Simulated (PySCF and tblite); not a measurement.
# Conformers and averaged properties: C3H7F, numbered as in [CH3:1][CH2:2][CH2:3][F:4]

The ensemble was built from 60 distance-geometry starts (ETKDG and KDG, MMFF94s, GFN2-xTB) and rests on PBE0-D3(BJ)/def2-SVP geometries. Weights use PBE0-D3(BJ)/pcSseg-1 (IEF-PCM, chloroform) energies plus GFN2-xTB zero-point and thermal terms (modes under about 50 cm⁻¹ blended into free rotors). Symmetry numbers and mirror images are counted. Conformers within 1.5 kcal/mol (GFN2-xTB free energy) were kept, 5 at most. GIAO shieldings: PBE0/pcSseg-1 (IEF-PCM, chloroform). Couplings: B3LYP/pcJ-1 (gas phase; spin-dipole term only for pairs with B, N, F, Si or P). Couplings are for ¹³C, ¹⁹F, ¹H; a prime marks the second kind of pair between the same two sets of atoms. Shifts are against TMS (¹H), TMS (¹³C), CFCl3 (¹⁹F) at the same level. Run with PySCF (density fitting) and tblite.

Torsions listed: C1–C2–C3–F4. Of a mirror pair one member is shown.

| conformer | shape | symmetry | E(GFN2, own minimum) kcal/mol | E(DFT) kcal/mol | G(298.15 K) kcal/mol | weight % | dipole D |
| --- | --- | --- | --- | --- | --- | --- | --- |
| 1 | -61° | C1 (pair) | 0.21 | 0.00 | 0.00 | 78.5 | 2.10 |
| 2 | 180° | Cs | 0.00 | 0.43 | 0.77 | 21.5 | 2.17 |

Weights (%) against temperature:

| T (K) | 1 | 2 | S(mix) cal/mol/K |
| --- | --- | --- | --- |
| 180 | 85.7 | 14.3 | 2.00 |
| 220 | 82.7 | 17.3 | 2.05 |
| 298.15 | 78.5 | 21.5 | 2.12 |
| 320 | 77.6 | 22.4 | 2.12 |
| 400 | 75.1 | 24.9 | 2.15 |

Averaged shifts at 298.15 K. ¹H: 4.48 (H3, 2H), 1.54 (H2, 2H), 1.01 (H1, 3H) ppm. ¹³C: 86.6 (C3), 27.4 (C2), 11.5 (C1) ppm. ¹⁹F: -246.8 (F4) ppm.

Averaged couplings (Hz): ¹J(C1,C2) 37.1, ³J(C1,F4) 5.3, ¹J(C1,H1) 132.9, ²J(C1,H2) -3.3, ³J(C1,H3) 5.5, ¹J(C2,C3) 39.6, ²J(C2,F4) 19.8, ²J(H1,C2) -3.5, ¹J(C2,H2) 130.8, ²J(C2,H3) -0.8, ¹J(C3,F4) -235.0, ³J(H1,C3) 6.1, ²J(H2,C3) -3.0, ¹J(C3,H3) 151.9, ⁴J(H1,F4) 0.6, ³J(H2,F4) 23.7, ²J(H3,F4) 54.5, ²J(H1,H1) -14.1, ³J(H1,H2) 8.3, ²J(H2,H2) -15.6, ³J(H2,H3) 5.5, ³J(H2,H3′) 7.5, ²J(H3,H3) -10.3. Computed couplings to fluorine can be off by tens of per cent at such levels.

Coordinates of conformer 1 (Å):

```xyz
11

C    -1.135    0.629   -0.217
C    -0.222   -0.586   -0.193
C     1.122   -0.306    0.437
F     1.790    0.667   -0.271
H    -1.379    0.968    0.803
H    -2.081    0.414   -0.734
H    -0.645    1.466   -0.738
H    -0.690   -1.417    0.362
H    -0.055   -0.955   -1.219
H     1.004    0.050    1.476
H     1.749   -1.214    0.454
```

Unscaled ¹⁹F shifts at such levels can be off by tens of ppm; differences between conformers or isomers are more reliable. Shifts are unscaled: against experiment ¹³C can be off by 15 ppm or more and ¹H by 0.8 ppm.

Search and properties took 38 s on 1 thread of Arm Neoverse V1, shared host (rough), launched as `OMP_NUM_THREADS=1 python ens_run.py task.json out`.
